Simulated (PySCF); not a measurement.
Gas-phase reaction: 2 CH2CF2 + C4H6 (cyclic) ⇌ 4 CF + C4H10 (n-butane)

Method: PySCF energies (xtb for GFN2) plus ideal-gas RRHO corrections (1 bar). S°(298 K) at PBE0/def2-TZVP differs from the NASA 1993 table for C4H10 (n-butane) (-9 J/mol/K); whether the harmonic model or the table's entry is off was not settled. † marks an energy on the PBE0/def2-TZVP geometry and frequencies; other levels use their own. MP2 freezes the core. 6-31G* has spherical d functions here. Open shells (unrestricted): CF (multiplicity 2, electronic degeneracy 4); the rest are closed-shell singlets. GFN2 has no spin-polarisation term. Spin-orbit splitting is ignored; it lowers the true energy and changes the entropy of CF. B3LYP is the form with VWN-RPA correlation. MP2 isn't extrapolated to the basis-set limit; its ΔH°(298 K) is 1436.5 kJ in def2-SVP and 1453.2 kJ in def2-TZVPP. The harmonic model lacks anharmonicity and excited electronic states, which grow with temperature; levels with a mode under 35 cm⁻¹ are left out. Internal rotation in C4H10 (n-butane) is treated as a harmonic vibration of one conformer, which makes the entropy rough.

```
level               ΔE electronic, kJ  ΔH°(298 K), kJ  ΔS°(298 K), J/K  ΔG°(1000 K), kJ
------------------  -----------------  --------------  ---------------  ---------------
B3LYP/6-31G*                     1388            1361              361              996
BLYP/def2-TZVP†                  1362            1335              362              969
GFN2-xTB                         1954            1936              357             1579
HF/def2-TZVP†                    1045            1017              362              651
M06-2X/def2-TZVP†                1437            1410              362             1044
MP2/def2-SVP†                    1464            1436              362             1071
MP2/def2-TZVPP†                  1481            1453              362             1087
PBE/def2-TZVP†                   1473            1446              362             1080
LDA/def2-TZVP†                   1710            1683              362             1317
ωB97M-V/def2-TZVP†               1411            1384              362             1018
```
ΔH° is lowest at HF/def2-TZVP† and highest at GFN2-xTB. No reference value is set beside these.
